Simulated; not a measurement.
in.yaml

```yaml
crystal:
  periodic: [false, false, false]
  atoms:
    - {symbol: Si, position_ang: [-0.000659, -0.094225, 0.619888]}
    - {symbol: F, position_ang: [-0.001492, 0.073808, -0.986748]}
    - {symbol: H, position_ang: [0.046472, 1.234321, 1.326256]}
basis:
  gaussian: {orbitals: cc-pVDZ}
magnetization: {spin_polarized: false, initial_magnetization: 2}
hamiltonian: {xc: hf}
accuracy: high
output: {orbitals: {seedname: orbitals}}
```

```sh
$ dft run in.yaml --threads 1 --pin off --events-out ev --progress --plain --max-ram 2393MiB
```

Question: Roughly how long does this take on 1 thread of Arm Neoverse V2, shared host, and how much host memory?

Answer: 0.33 s wall and 0.16 GiB.

```
721 factors; integrals over basis functions are off by at most 3.1e-9 eV
mean field evaluation 1: about -10581.1085 eV, gradient 2.3e1 eV
mean field evaluation 2: about -10581.1366 eV, gradient 2.3e1 eV
mean field evaluation 4: about -10582.7033 eV, gradient 1.9e0 eV
mean field evaluation 8: about -10582.7734 eV, gradient 1.5e-1 eV
mean field evaluation 16: about -10582.7738 eV, gradient 1.1e-8 eV
mean field -10582.77379962 eV, -388.9097638743 hartree, gradient 1.8e-8 eV, S^2 2.000000; 0 other end points of the search recorded, 0 dependent functions left out
reference -10582.77379962 eV, -388.9097638743 hartree; 13, 11 occupied and 24, 26 virtual orbitals, 721 factors
Total energy: -10582.77379962 eV, -388.9097638743 hartree
```
